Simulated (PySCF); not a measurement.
# H3O+ (oxonium) at 4 levels

Wanted: a comparison of 4 runs (BCCD(T)/6-31G, CCSDTQ/6-31G, NEVPT2(2,2)/6-31G, CISD/6-31G) of H3O+ (oxonium). Input form: a Python script.

Program for the calculation: PySCF 2.14.0.

## Step 1: The molecule

The species is H3O+ (4 atoms), meant as a singlet with charge +1. SMILES: `[OH3+]`. The O1–H3 distance was set to 2.739 Å, away from the relaxed value. At this shape the atoms don't form one bonded unit as the SMILES string has it.

Bond lengths: O1–H2 0.978 Å, O1–H4 0.978 Å. Angles: H2–O1–H4 113.0°.

## Step 2: The energy at BCCD(T)/6-31G (run 1)

Contents of job.py:

```python
from pyscf import gto, cc
from pyscf.cc.bccd import bccd_kernel_

mol = gto.M(
    atom='O 1.245533 0.504170 1.233574; H 1.282623 1.479310 1.301474; H -0.408890 -0.368290 -0.767380; H 1.071423 0.067420 2.091354',
    charge=1,
    basis='6-31g',
    verbose=3,
    max_memory=1860,
)

mf = mol.RHF()
mf.conv_tol = 1e-10
mf.kernel()
if not mf.converged:
    mf = mf.newton().run(mf.mo_coeff, mf.mo_occ)

mycc = cc.CCSD(mf, frozen=1).run()
mycc = bccd_kernel_(mycc, diis=True)
e_t = mycc.ccsd_t()
e_final = mycc.e_tot + e_t
print('Final energy', e_final)
```

On the command line:

```sh
$ OMP_NUM_THREADS=1 python job.py
```

Log:

```text
converged SCF energy = -76.0271975187157
E(CCSD) = -76.18724368576163  E_corr = -0.1600461670459438
BCCD loop starts.

[... 35 lines left out ...]
CCSD converged
[... 33 lines left out ...]
CCSD converged
[... 31 lines left out ...]
CCSD converged
[... 25 lines left out ...]
CCSD converged
[... 3 lines left out ...]
******** <class 'pyscf.cc.ccsd.CCSD'> ********
CC2 = 0
CCSD nocc = 4, nmo = 14
frozen orbitals 1
max_cycle = 50
direct = 0
conv_tol = 1e-07
conv_tol_normt = 1e-05
diis_space = 6
diis_start_cycle = 0
diis_start_energy_diff = 1e+09
Init E_corr(CCSD) = -0.223915618986851
cycle = 1  E_corr(CCSD) = -0.223983044942084  dE = -6.74259552e-05  norm(t1,t2) = 0.000225984
cycle = 2  E_corr(CCSD) = -0.22388942460534  dE = 9.36203367e-05  norm(t1,t2) = 0.000285059
cycle = 3  E_corr(CCSD) = -0.223943945427931  dE = -5.45208226e-05  norm(t1,t2) = 0.000387244
cycle = 4  E_corr(CCSD) = -0.223943728380958  dE = 2.17046973e-07  norm(t1,t2) = 7.9108e-06
cycle = 5  E_corr(CCSD) = -0.223943447452083  dE = 2.80928875e-07  norm(t1,t2) = 6.64437e-06
cycle = 6  E_corr(CCSD) = -0.223942986553412  dE = 4.60898671e-07  norm(t1,t2) = 3.99999e-06
cycle = 7  E_corr(CCSD) = -0.223942627944129  dE = 3.58609283e-07  norm(t1,t2) = 1.97105e-06
cycle = 8  E_corr(CCSD) = -0.223942529789661  dE = 9.81544679e-08  norm(t1,t2) = 1.01861e-06
CCSD converged
E(CCSD) = -76.18694126532277  E_corr = -0.2239425297896608
BCC iter:    4  E:     -76.186941265323  dE:    3.468e-07  |t1|:    4.895e-06
CCSD(T) correction = -0.0101157202824926
Final energy -76.19705698560526
```

Wall time 1.1 s (1 thread of Intel Xeon 6975P-C (Granite Rapids), shared host); peak memory 0.12 GiB.

## Step 3: A single-point energy at CCSDTQ/6-31G (run 2)

Contents of job.py:

```python
from pyscf import gto, scf, cc

system = gto.Mole()
system.atom = [
    ('O', (1.245533, 0.504170, 1.233574)),
    ('H', (1.282623, 1.479310, 1.301474)),
    ('H', (-0.408890, -0.368290, -0.767380)),
    ('H', (1.071423, 0.067420, 2.091354)),
]
system.verbose = 4
system.charge = 1
system.basis = '6-31g'
system.max_memory = 1860
system.build()

myscf = scf.RHF(system)
myscf.conv_tol = 1e-10
myscf.kernel()
if not myscf.converged:
    myscf = myscf.newton().run(myscf.mo_coeff, myscf.mo_occ)

mycc = cc.CCSDTQ(myscf, frozen=1)
mycc.kernel()
etot = mycc.e_tot
print(f'total energy: {etot:.8f} hartree')
```

On the command line:

```sh
$ OMP_NUM_THREADS=1 python job.py
```

Log:

```text
PySCF version 2.14.0

[INPUT] num. atoms = 4
[INPUT] num. electrons = 10
[INPUT] charge = 1
[INPUT] spin (= nelec alpha-beta = 2S) = 0
[INPUT] symmetry False subgroup None
[INPUT] Mole.unit = angstrom
[INPUT] Symbol           X                Y                Z      unit          X                Y                Z       unit  Magmom
[INPUT]  1 O      1.245533000000   0.504170000000   1.233574000000 AA    2.353716249108   0.952743220222   2.331117014384 Bohr   0.0
[INPUT]  2 H      1.282623000000   1.479310000000   1.301474000000 AA    2.423806191068   2.795490753330   2.459429418242 Bohr   0.0
[INPUT]  3 H     -0.408890000000  -0.368290000000  -0.767380000000 AA   -0.772690115073  -0.695967234416  -1.450138033469 Bohr   0.0
[INPUT]  4 H      1.071423000000   0.067420000000   2.091354000000 AA    2.024696033560   0.127405335318   3.952086289514 Bohr   0.0

nuclear repulsion = 10.8512821185465
number of shells = 11
number of NR pGTOs = 34
number of NR cGTOs = 15
basis = 6-31g
ecp = {}

[... 41 lines left out ...]
converged SCF energy = -76.0271975187157
[... 16 lines left out ...]
WARN: A large `blksize` is being used, which may cause large memory consumption
[... 6 lines left out ...]
Init t2, MP2 energy = -76.169346035701  E_corr(MP2) -0.142148516986
[... 36 lines left out ...]
RCCSDTQ converged
[... 3 lines left out ...]
total energy: -76.19749731 hartree
```

Run time: 2.3 min. Hardware: 1 thread of Intel Xeon 6975P-C (Granite Rapids), shared host; peak memory 0.25 GiB.

Run 3 isn't shown in full; the table further down has it.

## Step 4: A single-point energy at CISD/6-31G (run 4)

Contents of run.py:

```python
from pyscf import gto, scf, ci

mol = gto.M(
    atom='''
O      2.353716     0.952743     2.331117
H      2.423806     2.795491     2.459429
H     -0.772690    -0.695967    -1.450138
H      2.024696     0.127405     3.952086
''',
    unit='bohr',
    spin=0,
    verbose=4,
    basis='6-31g',
    max_memory=1860,
    charge=1,
)

hf = scf.RHF(mol)
hf.conv_tol = 1e-10
hf.kernel()
if not hf.converged:
    hf = hf.newton().run(hf.mo_coeff, hf.mo_occ)

cisd = ci.CISD(hf, frozen=1)
cisd.kernel()
e_tot = cisd.e_tot
print('E(%s) = %.9f' % ('CISD', e_tot))
```

On the command line:

```sh
$ OMP_NUM_THREADS=1 python run.py
```

Log:

```text
PySCF version 2.14.0

[INPUT] num. atoms = 4
[INPUT] num. electrons = 10
[INPUT] charge = 1
[INPUT] spin (= nelec alpha-beta = 2S) = 0
[INPUT] symmetry False subgroup None
[INPUT] Mole.unit = bohr
[INPUT] Symbol           X                Y                Z      unit          X                Y                Z       unit  Magmom
[INPUT]  1 O      1.245532868178   0.504169883464   1.233573992388 AA    2.353716000000   0.952743000000   2.331117000000 Bohr   0.0
[INPUT]  2 H      1.282622898891   1.479310130532   1.301473778676 AA    2.423806000000   2.795491000000   2.459429000000 Bohr   0.0
[INPUT]  3 H     -0.408889939106  -0.368289875952  -0.767379982289 AA   -0.772690000000  -0.695967000000  -1.450138000000 Bohr   0.0
[INPUT]  4 H      1.071422982241   0.067419822557   2.091353846796 AA    2.024696000000   0.127405000000   3.952086000000 Bohr   0.0

nuclear repulsion = 10.8512817087626
number of shells = 11
number of NR pGTOs = 34
number of NR cGTOs = 15
basis = 6-31g
ecp = {}

******** <class 'pyscf.scf.hf.RHF'> ********
method = RHF
initial guess = minao
damping factor = 0
level_shift factor = 0
DIIS = <class 'pyscf.scf.diis.CDIIS'>
diis_start_cycle = 1
diis_space = 8
diis_damp = 0
SCF conv_tol = 1e-10
SCF conv_tol_grad = None
SCF max_cycles = 50
direct_scf = True
direct_scf_tol = 1e-13
Set gradient conv threshold to 1e-05
Initial guess from minao.
init E= -76.1110625227834
  HOMO = -0.470216862212756  LUMO = -0.175780125840198  gap/eV = 8.01203
cycle= 1 E= -75.9911579248945  delta_E= 0.12  |g|= 0.388  |ddm|= 1.32
  HOMO = -0.610589414067479  LUMO = -0.450945755864644  gap/eV = 4.34413
cycle= 2 E= -76.0156003312819  delta_E= -0.0244  |g|= 0.245  |ddm|= 0.408
  HOMO = -0.700205168416622  LUMO = -0.447385948049899  gap/eV = 6.87956
cycle= 3 E= -76.026275951083  delta_E= -0.0107  |g|= 0.0238  |ddm|= 0.146
  HOMO = -0.699276346163644  LUMO = -0.441865195557486  gap/eV = 7.00451
cycle= 4 E= -76.0270025399647  delta_E= -0.000727  |g|= 0.0136  |ddm|= 0.0601
  HOMO = -0.704668976602881  LUMO = -0.435966327167493  gap/eV = 7.31177
cycle= 5 E= -76.0271779127321  delta_E= -0.000175  |g|= 0.00369  |ddm|= 0.0341
  HOMO = -0.705737069844079  LUMO = -0.433704995704758  gap/eV = 7.40237
cycle= 6 E= -76.0271962552927  delta_E= -1.83e-05  |g|= 0.000728  |ddm|= 0.0144
  HOMO = -0.705348281654988  LUMO = -0.433787209888883  gap/eV = 7.38955
cycle= 7 E= -76.0271971930413  delta_E= -9.38e-07  |g|= 0.000265  |ddm|= 0.00233
  HOMO = -0.705303625501446  LUMO = -0.433701718966833  gap/eV = 7.39066
cycle= 8 E= -76.027197478558  delta_E= -2.86e-07  |g|= 0.000139  |ddm|= 0.00166
  HOMO = -0.705272811818619  LUMO = -0.433683212223235  gap/eV = 7.39033
cycle= 9 E= -76.0271975216926  delta_E= -4.31e-08  |g|= 2.93e-05  |ddm|= 0.000746
  HOMO = -0.705264525563062  LUMO = -0.433680933049594  gap/eV = 7.39017
cycle= 10 E= -76.0271975228905  delta_E= -1.2e-09  |g|= 5.79e-06  |ddm|= 0.000139
  HOMO = -0.705263947805219  LUMO = -0.433681074618211  gap/eV = 7.39015
cycle= 11 E= -76.0271975229208  delta_E= -3.03e-11  |g|= 1.17e-06  |ddm|= 1.75e-05
  HOMO = -0.705264260908574  LUMO = -0.43368089140628  gap/eV = 7.39016
Extra cycle  E= -76.0271975229213  delta_E= -5.12e-13  |g|= 7.06e-07  |ddm|= 1.32e-06
converged SCF energy = -76.0271975229213

******** <class 'pyscf.ci.cisd.RCISD'> ********
CISD nocc = 4, nmo = 14
frozen orbitals 1
max_cycle = 50
direct = 0
conv_tol = 1e-09
max_cycle = 50
max_space = 12
lindep = 0
nroots = 1
Init t2, MP2 energy = -0.14214852760832
RCISD converged
E(RCISD) = -76.17064439595873  E_corr = -0.1434468730374595
E(CISD) = -76.170644396
```

Wall time 0.42 s (1 thread of Intel Xeon 6975P-C (Granite Rapids), shared host); peak memory 0.1 GiB.

## Step 5: Overview of the runs

| run | level | energy (Eh) | correlation energy (mEh) | wall time |
| --- | --- | --- | --- | --- |
| 1 | BCCD(T)/6-31G | -76.197057 | -169.9 | 1.1 s |
| 2 | CCSDTQ/6-31G | -76.197497 | -170.3 | 2.3 min |
| 3 | NEVPT2(2,2)/6-31G | -76.182697 | – | 0.64 s |
| 4 | CISD/6-31G | -76.170644 | -143.4 | 0.42 s |

## Step 6: Outcome

| quantity | value |
| --- | --- |
| run 4: total energy | -76.17064 Eh |
| run 4: HOMO energy (Hartree–Fock orbitals) | -19.19 eV |
| run 4: LUMO energy (Hartree–Fock orbitals) | -11.80 eV |
| run 4: HOMO–LUMO gap (Hartree–Fock orbitals) | 7.39 eV |
| run 4: correlation energy (1 core orbital frozen) | -143.4 mEh |

In run 2 the T1 diagnostic is large, so a single reference may not serve. All runs together took 2.3 min, the longest 2.3 min.
